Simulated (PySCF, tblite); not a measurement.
# C2H6OS: deprotonation, NMR shifts

Aim: compute the deprotonation, NMR shifts of C2H6OS (`CS(C)=O`).

Programs: tblite 0.8.0 and PySCF 2.14.0, with routines of our own; each step states its level. All values are computed. Atoms count from 0.

## 1. The system as given

10 atoms, charge 0, multiplicity 1; geometry from: start built from the parent or by distance geometry.

## 2. Geometry optimisation with GFN2-xTB

What the job is given:

```
{"job": {"kind": "relax", "xc": "GFN2-xTB", "basis": "xTB"}, "charge": 0, "multiplicity": 1}
C     -1.407700     0.045900    -0.349700
S     -0.100100    -0.614300     0.617700
C      1.468600    -0.078500    -0.045800
O     -0.185400    -0.272500     2.087100
H     -2.002500    -0.779100    -0.757400
H     -1.034300     0.731000    -1.155200
H     -2.075600     0.693900     0.264100
H      1.985100     0.705500     0.580000
H      2.168200    -0.884600    -0.294300
H      1.201500     0.462100    -0.991500
```

The run is started by

```bash
OMP_NUM_THREADS=1 python redox_run.py task.json out
```

The driver reads the jobs from task.json and runs them one after another.

The log of the run:

```text
step      E/eV     max force
  0    -396.97639    5.380
  1    -397.50439    2.334
  2    -397.61436    0.700
  3    -397.64923    0.557
  4    -397.66441    0.351
  5    -397.67878    0.363
  6    -397.68961    0.358
  7    -397.70165    0.376
  8    -397.71090    0.295
  9    -397.71907    0.249
 10    -397.72466    0.158
 11    -397.72697    0.105
 12    -397.72784    0.076
 13    -397.72847    0.088
 14    -397.72911    0.081
 15    -397.72965    0.063
 16    -397.72997    0.060
 17    -397.73021    0.065
 18    -397.73052    0.062
 19    -397.73086    0.045
 20    -397.73107    0.041
 21    -397.73118    0.040
 22    -397.73132    0.046
 23    -397.73157    0.059
 24    -397.73201    0.076
 25    -397.73263    0.097
 26    -397.73331    0.086
 27    -397.73389    0.077
 28    -397.73439    0.085
 29    -397.73504    0.083
 30    -397.73589    0.096
 31    -397.73698    0.131
 32    -397.73884    0.182
 33    -397.74205    0.247
 34    -397.74703    0.300
 35    -397.75346    0.355
 36    -397.75740    0.188
 37    -397.74441    0.894
 38    -397.76882    0.192
 39    -397.77435    0.166
 40    -397.77268    0.798
 41    -397.78712    0.118
 42    -397.79200    0.135
 43    -397.79079    0.549
 44    -397.79922    0.139
 45    -397.80137    0.137
 46    -397.80453    0.245
 47    -397.80620    0.099
 48    -397.80729    0.073
 49    -397.80790    0.076
 50    -397.80826    0.069
 51    -397.80862    0.050
 52    -397.80902    0.052
 53    -397.80929    0.056
 54    -397.80954    0.042
 55    -397.80972    0.024
 56    -397.80982    0.019
 57    -397.80986    0.019
 58    -397.80988    0.012
 59    -397.80990    0.010
 60    -397.80993    0.016
 61    -397.80996    0.016
 62    -397.80999    0.018
 63    -397.81004    0.022
 64    -397.81009    0.027
 65    -397.81017    0.034
 66    -397.81034    0.049
 67    -397.81072    0.082
 68    -397.81137    0.145
 69    -397.81251    0.187
 70    -397.81567    0.246
 71    -397.81863    0.190
 72    -397.81360    0.567
 73    -397.82435    0.137
 74    -397.82808    0.129
 75    -397.81531    0.896
 76    -397.83476    0.096
 77    -397.83905    0.102
 78    -397.82568    0.866
 79    -397.84546    0.078
 80    -397.84864    0.095
 81    -397.84835    0.420
 82    -397.85290    0.093
 83    -397.85387    0.100
 84    -397.85525    0.126
 85    -397.85598    0.086
 86    -397.85780    0.068
 87    -397.85919    0.078
 88    -397.86044    0.083
 89    -397.86095    0.089
 90    -397.86155    0.077
 91    -397.86200    0.045
 92    -397.86233    0.038
 93    -397.86237    0.034
 94    -397.86244    0.023
 95    -397.86250    0.018
 96    -397.86254    0.010
 97    -397.86256    0.006
```

Along the way: (not every step is listed)

| step | energy from step 0 (eV) | largest force (eV/Å) |
| --- | --- | --- |
| 0 | 0.0000 | 5.3800 |
| 1 | -0.5280 | 2.3342 |
| 2 | -0.6380 | 0.7002 |
| 3 | -0.6728 | 0.5567 |
| 4 | -0.6880 | 0.3514 |
| 5 | -0.7024 | 0.3626 |
| 6 | -0.7132 | 0.3583 |
| 7 | -0.7253 | 0.3763 |
| 8 | -0.7345 | 0.2954 |
| 16 | -0.7536 | 0.0605 |
| 24 | -0.7556 | 0.0764 |
| 32 | -0.7625 | 0.1819 |
| 40 | -0.7963 | 0.7979 |
| 48 | -0.8309 | 0.0734 |
| 56 | -0.8334 | 0.0192 |
| 64 | -0.8337 | 0.0271 |
| 72 | -0.8372 | 0.5674 |
| 80 | -0.8723 | 0.0952 |
| 88 | -0.8841 | 0.0826 |
| 92 | -0.8859 | 0.0377 |
| 93 | -0.8860 | 0.0341 |
| 94 | -0.8861 | 0.0232 |
| 95 | -0.8861 | 0.0178 |
| 96 | -0.8862 | 0.0105 |
| 97 | -0.8862 | 0.0059 |

Close pairs (by a distance rule), those that changed most:

| bond | before (Å) | after (Å) | change (Å) |
| --- | --- | --- | --- |
| C0–S1 | 1.755 | 1.851 | +0.095 |
| S1–C2 | 1.786 | 1.851 | +0.065 |
| S1–O3 | 1.511 | 1.461 | -0.050 |
| C2–H7 | 1.128 | 1.084 | -0.044 |
| C2–H9 | 1.122 | 1.084 | -0.038 |
| C0–H5 | 1.121 | 1.084 | -0.037 |
| C0–H6 | 1.115 | 1.085 | -0.030 |
| C0–H4 | 1.096 | 1.084 | -0.012 |

The final coordinates are the input of the step that follows.

## 3. Infrared spectrum with GFN2-xTB

What the job is given:

```
{"job": {"kind": "ir", "xc": "GFN2-xTB", "basis": "xTB"}, "charge": 0, "multiplicity": 1}
C     -1.344673     0.212912    -0.209615
S     -0.108732    -0.777857     0.747709
C      1.345376    -0.196342    -0.238871
O      0.006247    -0.124643     2.050041
H     -1.358024    -0.143278    -1.233091
H     -1.081930     1.263883    -0.163204
H     -2.315179     0.059108     0.250419
H      1.412095     0.884387    -0.182657
H      2.234512    -0.639382     0.197602
H      1.228073    -0.529479    -1.263389
```

The log of the run:

```text
mode    cm-1     km/mol
  1     119.4      0.05
  2     178.5      0.69
  3     269.8      0.16
  4     305.7      8.22
  5     362.3     12.62
  6     654.5     37.08
  7     664.4     72.03
  8     818.3      6.99
  9     867.1     28.60
 10     899.2     20.90
 11     938.1     55.41
 12    1144.9    323.98
 13    1283.5      1.26
 14    1290.3      6.93
 15    1431.2      6.72
 16    1443.0      1.41
 17    1452.3      0.21
 18    1463.4     11.87
 19    3053.8      0.05
 20    3055.0      0.92
 21    3065.1      4.86
 22    3068.7      7.60
 23    3073.0      0.83
 24    3076.7     25.72
ZPE 203.234  H(298)-E 221.231  G(298)-E 127.876 kJ/mol  S 313.12 J/(mol K)
```

The strongest bands and the atoms that carry them (share of the mass-weighted mode):

| cm⁻¹ | km/mol | atoms |
| --- | --- | --- |
| 362 | 12.6 | O3 30 %, S1 28 % |
| 654 | 37.1 | C2 29 %, C0 29 %, S1 26 % |
| 664 | 72.0 | S1 32 %, C0 26 %, C2 26 % |
| 867 | 28.6 | H9 21 %, H4 21 %, H7 11 %, H5 11 % |
| 899 | 20.9 | H4 21 %, H9 21 %, H5 10 %, H7 10 % |
| 938 | 55.4 | H8 19 %, H6 19 %, H5 15 %, H7 15 % |
| 1145 | 324.0 | O3 63 %, S1 35 % |
| 3077 | 25.7 | H9 40 %, H4 28 % |

## 4. Optimising the geometry at PBE0-D3(BJ)/ma-def2-SVP

The job, as its differences from that of step 3:

```diff
@@ -1,2 +1,2 @@
-{"job": {"kind": "ir", "xc": "GFN2-xTB", "basis": "xTB"}, "charge": 0, "multiplicity": 1}
+{"job": {"xc": "PBE0", "basis": "ma-def2-SVP", "d3": "d3bj", "grid": 1, "kind": "geom"}, "charge": 0, "multiplicity": 1}
 C     -1.344673     0.212912    -0.209615
```

The log of the run:

```text
step   0  E = -552.64161262  max force = 0.053630
step   1  E = -552.64491316  max force = 0.007558
step   2  E = -552.64584590  max force = 0.002793
step   3  E = -552.64593230  max force = 0.000442
step   4  E = -552.64593870  max force = 0.000171
optimisation converged
```

Run time: 14 s. Hardware: 1 thread of Arm Neoverse V2, shared host.

Along the way:

| step | energy from step 0 (eV) | largest force component (eV/Å) |
| --- | --- | --- |
| 0 | 0.0000 | 2.7578 |
| 1 | -0.0898 | 0.3886 |
| 2 | -0.1152 | 0.1436 |
| 3 | -0.1175 | 0.0227 |
| 4 | -0.1177 | 0.0088 |

Close pairs (by a distance rule), those that changed most:

| bond | before (Å) | after (Å) | change (Å) |
| --- | --- | --- | --- |
| S1–O3 | 1.461 | 1.510 | +0.049 |
| C0–S1 | 1.851 | 1.811 | -0.040 |
| S1–C2 | 1.851 | 1.811 | -0.040 |
| C2–H9 | 1.084 | 1.100 | +0.016 |
| C0–H4 | 1.084 | 1.100 | +0.016 |
| C2–H7 | 1.084 | 1.100 | +0.015 |
| C0–H5 | 1.084 | 1.100 | +0.015 |
| C0–H6 | 1.085 | 1.098 | +0.013 |

The next job starts from the end point, and lists it.

| at the end point | value |
| --- | --- |
| rotational constants (GHz, main isotopes) | 6.925, 6.798, 4.151 |
| dipole moment (D) | 4.49 |

## 5. Harmonic vibrations (C2H6OS): PBE0-D3(BJ)/ma-def2-SVP

What the job is given:

```
{"job": {"xc": "PBE0", "basis": "ma-def2-SVP", "d3": "d3bj", "grid": 2, "kind": "hessian"}, "charge": 0, "multiplicity": 1}
C     -1.174581     0.577236    -0.422708
S     -0.422641    -0.630914     0.696910
C      1.236455    -0.602171    -0.028054
O     -0.314538     0.041042     2.045019
H     -1.140328     0.203962    -1.456672
H     -0.641735     1.534182    -0.324074
H     -2.218637     0.699693    -0.105459
H      1.626957     0.425523    -0.001419
H      1.861885    -1.252467     0.597773
H      1.203957    -0.991243    -1.056188
```

The log of the run:

```text
coarse grid: 8608 points
cycle   1  E = -552.4364586138  dE =  4.812e-01  |g| = 8.219e-01  |ddm| = 3.187e+00
cycle   2  E = -551.5777331786  dE =  8.587e-01  |g| = 2.137e+00  |ddm| = 4.121e+00
cycle   3  E = -552.5747576748  dE = -9.970e-01  |g| = 1.711e-01  |ddm| = 3.388e+00
cycle   4  E = -552.5799682508  dE = -5.211e-03  |g| = 1.014e-01  |ddm| = 2.847e-01
cycle   5  E = -552.5825911913  dE = -2.623e-03  |g| = 9.898e-03  |ddm| = 1.132e-01
cycle   6  E = -552.5826181412  dE = -2.695e-05  |g| = 2.008e-03  |ddm| = 1.946e-02
cycle   7  E = -552.5826192764  dE = -1.135e-06  |g| = 3.315e-04  |ddm| = 4.468e-03
final grid: 77608 points
cycle   8  E = -552.6459278716  dE = -6.939e-06  |g| = 9.220e-03  |ddm| = 3.332e-02
cycle   9  E = -552.6458908408  dE =  3.703e-05  |g| = 1.584e-02  |ddm| = 2.553e-02
cycle  10  E = -552.6459466907  dE = -5.585e-05  |g| = 2.675e-03  |ddm| = 1.841e-02
cycle  11  E = -552.6459481803  dE = -1.490e-06  |g| = 1.564e-04  |ddm| = 2.896e-03
cycle  12  E = -552.6459481878  dE = -7.490e-09  |g| = 3.156e-05  |ddm| = 2.991e-04
cycle  13  E = -552.6459481880  dE = -2.822e-10  |g| = 7.252e-06  |ddm| = 7.243e-05
cycle  14  E = -552.6459481881  dE = -1.182e-11  |g| = 2.491e-06  |ddm| = 1.558e-05
converged SCF energy = -552.6459481881

mode    cm-1
  1     179.1
  2     230.9
  3     286.3
  4     316.9
  5     364.2
  6     668.0
  7     695.0
  8     882.9
  9     920.8
 10     950.8
 11    1016.8
 12    1097.2
 13    1294.4
 14    1316.5
 15    1412.4
 16    1426.3
 17    1428.5
 18    1445.6
 19    3061.6
 20    3062.7
 21    3189.5
 22    3191.9
 23    3200.8
 24    3201.1
ZPE 208.390  H(298)-E 225.636  G(298)-E 134.096 kJ/mol  S 307.03 J/(mol K)
```

Wall time 2.9 min (1 thread of Arm Neoverse V2, shared host); peak memory 1.5 GiB.

Zero-point energy 208.39 kJ/mol (xTB gave 203.23).

## 6. Single point (C₂H₆OS): wB97X-D3(BJ)/ma-def2-TZVP

Geometry: PBE0-D3(BJ)/ma-def2-SVP.

The job, as its differences from that of step 5:

```diff
@@ -1,2 +1,2 @@
-{"job": {"xc": "PBE0", "basis": "ma-def2-SVP", "d3": "d3bj", "grid": 2, "kind": "hessian"}, "charge": 0, "multiplicity": 1}
+{"job": {"kind": "sp", "xc": "wB97X", "basis": "ma-def2-TZVP", "d3": "d3bj", "grid": 2}, "charge": 0, "multiplicity": 1}
 C     -1.174581     0.577236    -0.422708
```

The log of the run:

```text
coarse grid: 8608 points
cycle   1  E = -553.1978793140  dE =  5.722e-01  |g| = 8.750e-01  |ddm| = 2.193e+00
cycle   2  E = -552.9908645731  dE =  2.070e-01  |g| = 1.400e+00  |ddm| = 1.716e+00
cycle   3  E = -553.3588658319  dE = -3.680e-01  |g| = 5.200e-02  |ddm| = 1.095e+00
cycle   4  E = -553.3596651179  dE = -7.993e-04  |g| = 1.946e-02  |ddm| = 7.231e-02
cycle   5  E = -553.3597661710  dE = -1.011e-04  |g| = 5.775e-03  |ddm| = 2.393e-02
cycle   6  E = -553.3597773010  dE = -1.113e-05  |g| = 1.728e-03  |ddm| = 8.139e-03
cycle   7  E = -553.3597784028  dE = -1.102e-06  |g| = 3.695e-04  |ddm| = 3.649e-03
final grid: 77608 points
cycle   8  E = -553.3598507937  dE = -2.723e-05  |g| = 4.320e-03  |ddm| = 2.325e-02
cycle   9  E = -553.3598498480  dE =  9.458e-07  |g| = 5.009e-03  |ddm| = 5.368e-03
cycle  10  E = -553.3598542520  dE = -4.404e-06  |g| = 6.771e-04  |ddm| = 3.215e-03
cycle  11  E = -553.3598543328  dE = -8.081e-08  |g| = 1.753e-04  |ddm| = 5.544e-04
cycle  12  E = -553.3598543419  dE = -9.075e-09  |g| = 3.449e-05  |ddm| = 2.067e-04
converged SCF energy = -553.3598543419
```

Run time: 6.2 s. Hardware: 1 thread of Arm Neoverse V2, shared host; peak memory 0.62 GiB.

## 7. Optimising the geometry with GFN2-xTB

This step treats C2H5OS−, `C=[S@@](C)[O-]`.

What the job is given:

```
{"job": {"kind": "relax", "xc": "GFN2-xTB", "basis": "xTB"}, "charge": -1, "multiplicity": 1}
C     -1.158300     0.571100    -0.428000
S     -0.433400    -0.622300     0.673900
C      1.253900    -0.609800    -0.024900
O     -0.317000     0.055700     2.024400
H     -0.645000     1.530300    -0.312700
H     -2.229600     0.698000    -0.114200
H      1.627400     0.431400    -0.012400
H      1.873300    -1.243500     0.602800
H      1.213000    -0.998100    -1.057400
```

The log of the run:

```text
step      E/eV     max force
  0    -387.46879    2.033
  1    -387.56120    1.161
  2    -387.61295    0.471
  3    -387.62629    0.407
  4    -387.63835    0.306
  5    -387.64554    0.296
  6    -387.65675    0.378
  7    -387.66771    0.459
  8    -387.67881    0.362
  9    -387.68669    0.197
 10    -387.69141    0.140
 11    -387.69303    0.095
 12    -387.69390    0.113
 13    -387.69518    0.151
 14    -387.69724    0.177
 15    -387.70004    0.194
 16    -387.70265    0.157
 17    -387.70478    0.183
 18    -387.70673    0.193
 19    -387.70899    0.180
 20    -387.71164    0.162
 21    -387.71390    0.140
 22    -387.71537    0.108
 23    -387.71646    0.098
 24    -387.71766    0.103
 25    -387.71890    0.090
 26    -387.71991    0.106
 27    -387.72064    0.081
 28    -387.72062    0.163
 29    -387.72189    0.092
 30    -387.72252    0.077
 31    -387.72342    0.088
 32    -387.72414    0.085
 33    -387.72504    0.091
 34    -387.72572    0.062
 35    -387.72614    0.042
 36    -387.72638    0.042
 37    -387.72665    0.054
 38    -387.72695    0.045
 39    -387.72712    0.027
 40    -387.72716    0.019
 41    -387.72719    0.014
 42    -387.72722    0.015
 43    -387.72728    0.017
 44    -387.72731    0.011
 45    -387.72732    0.008
```

Along the way: (not every step is listed)

| step | energy from step 0 (eV) | largest force (eV/Å) |
| --- | --- | --- |
| 0 | 0.0000 | 2.0328 |
| 1 | -0.0924 | 1.1610 |
| 2 | -0.1442 | 0.4714 |
| 3 | -0.1575 | 0.4066 |
| 4 | -0.1696 | 0.3060 |
| 5 | -0.1767 | 0.2959 |
| 6 | -0.1880 | 0.3777 |
| 7 | -0.1989 | 0.4590 |
| 8 | -0.2100 | 0.3616 |
| 11 | -0.2242 | 0.0948 |
| 14 | -0.2285 | 0.1775 |
| 17 | -0.2360 | 0.1831 |
| 20 | -0.2428 | 0.1615 |
| 23 | -0.2477 | 0.0981 |
| 26 | -0.2511 | 0.1057 |
| 29 | -0.2531 | 0.0920 |
| 32 | -0.2553 | 0.0852 |
| 35 | -0.2573 | 0.0421 |
| 38 | -0.2582 | 0.0446 |
| 40 | -0.2584 | 0.0189 |
| 41 | -0.2584 | 0.0136 |
| 42 | -0.2584 | 0.0153 |
| 43 | -0.2585 | 0.0169 |
| 44 | -0.2585 | 0.0108 |
| 45 | -0.2585 | 0.0081 |

Distances of close pairs at the start and the end, largest changes first:

| bond | before (Å) | after (Å) | change (Å) |
| --- | --- | --- | --- |
| S1–C2 | 1.826 | 1.909 | +0.083 |
| C0–S1 | 1.779 | 1.728 | -0.050 |
| C0–H5 | 1.124 | 1.097 | -0.026 |
| C2–H6 | 1.106 | 1.085 | -0.021 |
| C2–H8 | 1.104 | 1.086 | -0.018 |
| S1–O3 | 1.516 | 1.513 | -0.002 |
| C2–H7 | 1.086 | 1.088 | +0.002 |
| C0–H4 | 1.094 | 1.094 | +0.000 |

The next job starts from the end point, and lists it.

## 8. Harmonic vibrations with GFN2-xTB

What the job is given:

```
{"job": {"kind": "ir", "xc": "GFN2-xTB", "basis": "xTB"}, "charge": -1, "multiplicity": 1}
C     -1.076919     0.712352    -0.374993
S     -0.476612    -0.469668     0.733945
C      1.260380    -0.660126    -0.034895
O     -0.104099     0.109686     2.081472
H     -0.997933     1.722089     0.039800
H     -2.130660     0.470757    -0.562016
H      1.710415     0.325064    -0.097280
H      1.862721    -1.313329     0.592316
H      1.136953    -1.083957    -1.026907
```

The log of the run:

```text
mode    cm-1     km/mol
  1     104.3     12.43
  2     126.6      1.84
  3     272.3      3.34
  4     350.0     19.11
  5     354.4     19.38
  6     508.4    183.45
  7     679.1     93.37
  8     807.8     29.79
  9     834.9      9.78
 10     896.2     46.15
 11     991.9    260.09
 12    1033.1    100.54
 13    1237.8      4.93
 14    1457.4     34.11
 15    1469.5      0.73
 16    1471.9      1.08
 17    2854.7    296.92
 18    2892.9    189.02
 19    3001.2     56.04
 20    3026.5     56.04
 21    3038.0     50.81
ZPE 163.941  H(298)-E 182.327  G(298)-E 88.204 kJ/mol  S 315.69 J/(mol K)
```

Which atoms move in the most intense modes:

| cm⁻¹ | km/mol | atoms |
| --- | --- | --- |
| 508 | 183.4 | C2 39 %, S1 28 % |
| 679 | 93.4 | C0 48 %, S1 13 %, C2 12 % |
| 992 | 260.1 | O3 44 %, S1 22 %, H4 22 % |
| 1033 | 100.5 | H5 27 %, H4 25 %, S1 20 %, O3 17 % |
| 2855 | 296.9 | H5 92 % |
| 2893 | 189.0 | H4 91 % |
| 3001 | 56.0 | H7 86 % |
| 3026 | 56.0 | H8 74 %, H6 13 % |

## 9. Optimising the geometry at PBE0-D3(BJ)/ma-def2-SVP

This step treats C2H5OS−, `C=[S@@](C)[O-]`.

The job, as its differences from that of step 8:

```diff
@@ -1,2 +1,2 @@
-{"job": {"kind": "ir", "xc": "GFN2-xTB", "basis": "xTB"}, "charge": -1, "multiplicity": 1}
+{"job": {"xc": "PBE0", "basis": "ma-def2-SVP", "d3": "d3bj", "grid": 1, "kind": "geom"}, "charge": -1, "multiplicity": 1}
 C     -1.076919     0.712352    -0.374993
```

The log of the run:

```text
step   0  E = -552.02620714  max force = 0.041619
step   1  E = -552.03356939  max force = 0.006272
step   2  E = -552.03457790  max force = 0.003164
step   3  E = -552.03523662  max force = 0.002305
step   4  E = -552.03526886  max force = 0.000717
step   5  E = -552.03527580  max force = 0.000371
optimisation converged
```

Run time: 14 s. Hardware: 1 thread of Arm Neoverse V2, shared host.

Along the way:

| step | energy from step 0 (eV) | largest force component (eV/Å) |
| --- | --- | --- |
| 0 | 0.0000 | 2.1401 |
| 1 | -0.2003 | 0.3225 |
| 2 | -0.2278 | 0.1627 |
| 3 | -0.2457 | 0.1185 |
| 4 | -0.2466 | 0.0369 |
| 5 | -0.2468 | 0.0191 |

Close pairs (by a distance rule), those that changed most:

| bond | before (Å) | after (Å) | change (Å) |
| --- | --- | --- | --- |
| S1–C2 | 1.909 | 1.823 | -0.086 |
| S1–O3 | 1.513 | 1.558 | +0.045 |
| C0–S1 | 1.728 | 1.705 | -0.024 |
| C2–H6 | 1.085 | 1.102 | +0.017 |
| C2–H7 | 1.088 | 1.100 | +0.013 |
| C2–H8 | 1.086 | 1.098 | +0.013 |
| C0–H4 | 1.094 | 1.105 | +0.011 |
| C0–H5 | 1.097 | 1.100 | +0.003 |

The final coordinates are the input of the step that follows.

| at the end point | value |
| --- | --- |
| point group (found at 0.08 Å tolerance) | C1 |
| rotational constants (GHz, main isotopes) | 7.480, 6.938, 4.268 |

## 10. Harmonic vibrations (C₂H₅OS−): PBE0-D3(BJ)/ma-def2-SVP

What the job is given:

```
{"job": {"xc": "PBE0", "basis": "ma-def2-SVP", "d3": "d3bj", "grid": 2, "kind": "hessian"}, "charge": -1, "multiplicity": 1}
C     -1.159855     0.579867    -0.399389
S     -0.450423    -0.531918     0.680647
C      1.232161    -0.587939    -0.018899
O     -0.133749    -0.048951     2.127811
H     -0.728538     1.595044    -0.331649
H     -2.253429     0.566959    -0.279169
H      1.623056     0.442719    -0.021086
H      1.855887    -1.213728     0.636573
H      1.200281    -0.985958    -1.042070
```

The log of the run:

```text
coarse grid: 7984 points
cycle   1  E = -551.7832559417  dE =  4.754e-01  |g| = 8.894e-01  |ddm| = 3.240e+00
cycle   2  E = -549.9920679414  dE =  1.791e+00  |g| = 2.652e+00  |ddm| = 2.764e+01
cycle   3  E = -551.9217078212  dE = -1.930e+00  |g| = 4.094e-01  |ddm| = 2.734e+01
cycle   4  E = -551.9580901171  dE = -3.638e-02  |g| = 2.244e-01  |ddm| = 1.076e+00
cycle   5  E = -551.9708251731  dE = -1.274e-02  |g| = 4.336e-02  |ddm| = 3.476e-01
cycle   6  E = -551.9713112811  dE = -4.861e-04  |g| = 1.619e-02  |ddm| = 8.672e-02
cycle   7  E = -551.9713773194  dE = -6.604e-05  |g| = 3.612e-03  |ddm| = 2.751e-02
cycle   8  E = -551.9713806642  dE = -3.345e-06  |g| = 7.995e-04  |ddm| = 8.098e-03
final grid: 72232 points
cycle   9  E = -552.0352586718  dE = -2.491e-06  |g| = 1.002e-02  |ddm| = 3.386e-02
cycle  10  E = -552.0351922231  dE =  6.645e-05  |g| = 1.974e-02  |ddm| = 3.551e-02
cycle  11  E = -552.0352812708  dE = -8.905e-05  |g| = 2.496e-03  |ddm| = 2.478e-02
cycle  12  E = -552.0352826014  dE = -1.331e-06  |g| = 2.189e-04  |ddm| = 2.865e-03
cycle  13  E = -552.0352826159  dE = -1.450e-08  |g| = 7.521e-05  |ddm| = 5.750e-04
cycle  14  E = -552.0352826172  dE = -1.313e-09  |g| = 3.215e-05  |ddm| = 1.320e-04
cycle  15  E = -552.0352826175  dE = -2.865e-10  |g| = 6.903e-06  |ddm| = 6.812e-05
cycle  16  E = -552.0352826175  dE = -1.558e-11  |g| = 1.443e-06  |ddm| = 1.776e-05
converged SCF energy = -552.0352826175

mode    cm-1
  1     213.9
  2     277.2
  3     334.6
  4     372.8
  5     440.7
  6     597.5
  7     683.4
  8     859.6
  9     902.5
 10     921.2
 11     971.0
 12    1016.9
 13    1272.2
 14    1379.1
 15    1419.6
 16    1430.1
 17    3039.3
 18    3049.4
 19    3154.8
 20    3161.6
 21    3182.8
ZPE 171.547  H(298)-E 188.112  G(298)-E 98.361 kJ/mol  S 301.03 J/(mol K)
```

It took 2 min on 1 thread of Arm Neoverse V2, shared host; peak memory 1.5 GiB.

Zero-point energy 171.55 kJ/mol (xTB gave 163.94).

(Part 1 of 2 ends here.)
